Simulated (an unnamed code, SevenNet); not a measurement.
## Solid ammonia: properties by level of theory

| level (code) | equilibrium lattice constant a (Å) | bulk modulus (GPa) |
|---|---|---|
| SevenNet-l3i5 | 5.137 | 9.05 |
| PBE (unnamed code) | 5.216 | 5.86 |
| r²SCAN (unnamed code) | 5.010 | 7.63 |

Caveats: for a layered or molecular solid the relaxed cell lies over 5 % above the published volume, where the minimum can be shallow (PBE); the cell comes from a level without a dispersion term, which matters for the spacing of layers, chains or molecules (PBE, r²SCAN). The unnamed code's density-functional and Hartree–Fock values are scalar-relativistic unless marked +SOC, with PAW data made under PBE.

The computed numbers hold no vibrational or temperature effects.

The unnamed code is a first-principles code.
